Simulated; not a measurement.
The molecule LiF, closed-shell singlet (the spin of the measured ground state).

D_e counts from the fitted minimum to each atom's lowest state at the same level, without counterpoise. The singlet is restricted.

Correlated levels freeze the inner cores; with def2 sets outer-core shells near the valence are correlated too. CBS: X⁻³ extrapolation of the correlation energy, Hartree–Fock from the larger set.

Codes used: the program. Each number belongs to the level named beside it.

The comparison value is 138.24 kcal/mol (CCSD(T)/CBS(aug-cc-pVQZ, aug-cc-pV5Z)). It is a level with limits of its own, not the exact answer.

Question: Order these levels by how close they come to the comparison value for the bond energy D_e, closest first: B2PLYP/def2-TZVPP, B97M-V/def2-TZVPP, SVWN5/def2-TZVPP, PBE0/def2-TZVPP, PBE/def2-TZVPP. Give each level's value less the comparison value.

Answer: PBE/def2-TZVPP (-1.48 kcal/mol), B2PLYP/def2-TZVPP (-3.66 kcal/mol), B97M-V/def2-TZVPP (-4.76 kcal/mol), PBE0/def2-TZVPP (-8.61 kcal/mol), SVWN5/def2-TZVPP (15.62 kcal/mol)
